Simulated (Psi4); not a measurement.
# H3PO (SMILES O=[PH3]) at MP2/cc-pCVDZ (sfX2C, density fitting for correlation)

What is the electrostatic solvation energy at fixed shape (ddCOSMO, chlorobenzene) of H3PO at MP2/cc-pCVDZ (sfX2C, density fitting for correlation)? 

The calculation is run with Psi4 1.11.

2 further runs of the same task are left out: 2 set aside as unsound or not needed.

### 1 The molecule

H3PO has 5 atoms, charge 0, and is taken as a singlet. As SMILES, `O=[PH3]`. Geometry: relaxed at GFN2-xTB.

Bond lengths: O1–P2 1.453 Å, P2–H3 1.388 Å, P2–H4 1.387 Å, P2–H5 1.387 Å. Angles: O1–P2–H3 115.2°, O1–P2–H4 115.3°, O1–P2–H5 115.2°, H3–P2–H4 103.2°, H3–P2–H5 103.0°, H4–P2–H5 103.2°.

### 2 The energy at MP2/cc-pCVDZ (sfX2C, density fitting for correlation)

Contents of h3op.json:

```json
{
  "schema_name": "qcschema_input",
  "schema_version": 1,
  "molecule": {
    "schema_name": "qcschema_molecule",
    "schema_version": 2,
    "symbols": ["O", "P", "H", "H", "H"],
    "geometry": [-2.61152592, -0.62034039, 1.00712954, -0.11056788, -0.02768449, 0.04257553, 1.52512237, 1.0674307, 1.77520872, 1.25413564, -2.075524, -0.85961752, -0.05716422, 1.65611818, -1.96529627],
    "molecular_charge": 0,
    "molecular_multiplicity": 1,
    "fix_symmetry": "c1"
  },
  "driver": "energy",
  "model": {
    "method": "mp2",
    "basis": "cc-pCVDZ"
  },
  "keywords": {
    "scf_type": "direct",
    "freeze_core": true,
    "mp2_type": "df",
    "relativistic": "x2c"
  }
}
```

The run is started by

```bash
$ psi4 --qcschema h3op.json -n 1 --memory 1600MB
```

stdout:

```text
[...]
  Running in c1 symmetry.
[...]
  Nuclear repulsion =   66.903001442541282
[...]
  Multiplicity = 1
[...]
  Nalpha       = 13
  Nbeta        = 13
[...]
    Number of basis functions: 60
[...]
    WARNING: The X2C and Dirac Hamiltonians have substatially different eigenvalues!
             This is probably caused by the recontraction of the basis set.
[...]
   @DF-RHF iter   1:  -417.96323151364390   -1.51635e-01   9.33805e-03 ADIIS/DIIS
[...]
   @RHF iter  17:  -418.10673095484208   -1.25056e-12   2.41131e-09 DIIS
[...]
    Orbital Energies [Eh]
    ---------------------
    Doubly Occupied:
       1A    -80.229649     2A    -20.506456     3A     -7.607267
       4A     -5.466580     5A     -5.465156     6A     -5.465151
       7A     -1.308459     8A     -0.866594     9A     -0.614358
      10A     -0.613958    11A     -0.553452    12A     -0.433930
      13A     -0.433810
[...]
  @RHF Final Energy:  -418.10673095484208
   => Energetics <=
    Nuclear Repulsion Energy =             66.9030014425412816
    One-Electron Energy =                -710.8898203788203318
    Two-Electron Energy =                 225.8800879814369864
    Total Energy =                       -418.1067309548420781
[...]
 Multipole Moments:
 ------------------------------------------------------------------------------------
     Multipole            Electronic (a.u.)      Nuclear  (a.u.)        Total (a.u.)
 ------------------------------------------------------------------------------------
 L = 1.  Multiply by 2.5417464519 to convert [e a0] to [Debye]
 Dipole X            :         -0.7859068            2.2501042            1.4641975
 Dipole Y            :         -0.1911702            0.5367392            0.3455690
 Dipole Z            :          0.3027689           -0.8676454           -0.5648766
 Magnitude           :                                                    1.6069778
[...]
```

The result, in JSON:

```text
{
 "driver": "energy",
 "model": {
  "method": "mp2",
  "basis": "cc-pCVDZ"
 },
 "success": true,
 "return_result": -418.42624459337713,
 "properties": {
  "calcinfo_nbasis": 60,
  "calcinfo_nmo": 60,
  "calcinfo_nalpha": 13,
  "calcinfo_nbeta": 13,
  "calcinfo_natom": 5,
  "nuclear_repulsion_energy": 66.90300144254128,
  "return_energy": -418.42624459337713,
  "scf_one_electron_energy": -710.8898203788203,
  "scf_two_electron_energy": 225.880087981437,
  "scf_dipole_moment": [1.4641974636679982, 0.34556903605336475, -0.5648765580211479],
  "scf_total_energy": -418.1067309548421,
  "scf_iterations": 17,
  "mp2_same_spin_correlation_energy": -0.0754398235693549,
  "mp2_opposite_spin_correlation_energy": -0.2440738149656769,
  "mp2_singles_energy": -5.3902783635605e-27,
  "mp2_doubles_energy": -0.3195136385350318,
  "mp2_correlation_energy": -0.3195136385350318,
  "mp2_total_energy": -418.42624459337713
 }
}
```

Run time: 10 s. Hardware: 1 thread of Intel Xeon Platinum 8259CL at 2.50GHz (Skylake/Cascade Lake), shared host; peak memory 0.26 GiB.

### 3 A single-point energy at MP2/cc-pCVDZ (sfX2C, density fitting for correlation, ddCOSMO chlorobenzene)

Contents of job.dat:

```
memory 1.6 GB

molecule m {
  0 1
  O     -1.381960    -0.328270     0.532950
  P     -0.058510    -0.014650     0.022530
  H      0.807060     0.564860     0.939400
  H      0.663660    -1.098320    -0.454890
  H     -0.030250     0.876380    -1.039990
  symmetry c1
}

set {
  scf_type      direct
  freeze_core   true
  mp2_type      df
  r_convergence 0.0001
  relativistic  x2c
  ddx           true
  ddx_model     cosmo
  ddx_solvent   chlorobenzene
  ddx_radii_set uff
}

e, wfn = energy("mp2/cc-pCVDZ", return_wfn=True)
print_variables()
```

The run is started by

```bash
$ psi4 -n 1 job.dat job.out
```

job.out:

```text
[...]
  Running in c1 symmetry.
[...]
  Nuclear repulsion =   66.903001425581039
[...]
  Multiplicity = 1
[...]
  Nalpha       = 13
  Nbeta        = 13
[...]
    Number of basis functions: 60
[...]
    WARNING: The X2C and Dirac Hamiltonians have substatially different eigenvalues!
             This is probably caused by the recontraction of the basis set.
[...]
   @DF-RHF iter   1:  -417.98986749655882   -1.78207e-01   9.00160e-03 ADIIS/DIIS
[...]
   @RHF iter  17:  -418.11781623480147    1.55183e-11   2.03591e-09 DIIS
[...]
    Orbital Energies [Eh]
    ---------------------
    Doubly Occupied:
       1A    -80.221792     2A    -20.509829     3A     -7.599545
       4A     -5.458988     5A     -5.457369     6A     -5.457363
       7A     -1.313870     8A     -0.856448     9A     -0.606612
      10A     -0.606215    11A     -0.561808    12A     -0.437507
      13A     -0.437352
[...]
  @RHF Final Energy:  -418.11781623480147
   => Energetics <=
    Nuclear Repulsion Energy =             66.9030014255810386
    One-Electron Energy =                -710.9938037868588481
    Two-Electron Energy =                 225.9855454957642564
    DD Solvation Energy =                 -0.0125593692879099
    Total Energy =                       -418.1178162348014666
[...]
 Multipole Moments:
 ------------------------------------------------------------------------------------
     Multipole            Electronic (a.u.)      Nuclear  (a.u.)        Total (a.u.)
 ------------------------------------------------------------------------------------
 L = 1.  Multiply by 2.5417464519 to convert [e a0] to [Debye]
 Dipole X            :         -0.5566836            2.2501042            1.6934206
 Dipole Y            :         -0.1369211            0.5367392            0.3998181
 Dipole Z            :          0.2153206           -0.8676454           -0.6523248
 Magnitude           :                                                    1.8582399
[...]
```

Run time: 22 s. Hardware: 1 thread of Intel Xeon Platinum 8259CL at 2.50GHz (Skylake/Cascade Lake), shared host; peak memory 0.27 GiB.

### 4 What came out

At MP2/cc-pCVDZ (sfX2C, density fitting for correlation), 6 core orbitals frozen:

| quantity | value |
| --- | --- |
| gas phase: total energy | -418.42624 Eh |
| gas phase: HOMO energy (Hartree–Fock orbitals) | -11.80 eV |
| gas phase: LUMO energy (Hartree–Fock orbitals) | 4.19 eV |
| gas phase: HOMO–LUMO gap (Hartree–Fock orbitals) | 16.00 eV |
| gas phase: correlation energy (6 core orbitals frozen) | -319.5 mEh |
| ddCOSMO, chlorobenzene: total energy | -418.43396 Eh |
| ddCOSMO, chlorobenzene: HOMO energy (Hartree–Fock orbitals) | -11.90 eV |
| ddCOSMO, chlorobenzene: LUMO energy (Hartree–Fock orbitals) | 4.60 eV |
| ddCOSMO, chlorobenzene: HOMO–LUMO gap (Hartree–Fock orbitals) | 16.50 eV |
| ddCOSMO, chlorobenzene: correlation energy (6 core orbitals frozen) | -316.1 mEh |
| ddCOSMO, chlorobenzene: solvent term in the energy | -33.0 kJ/mol |
| energy change from gas to solvent at fixed shape | -0.210 eV |

What this shows: The solvent model (ddCOSMO, chlorobenzene) lowers the energy by 0.21 eV (−20.3 kJ/mol) at the same shape. It holds the electrostatic part alone, without cavity or dispersion terms.
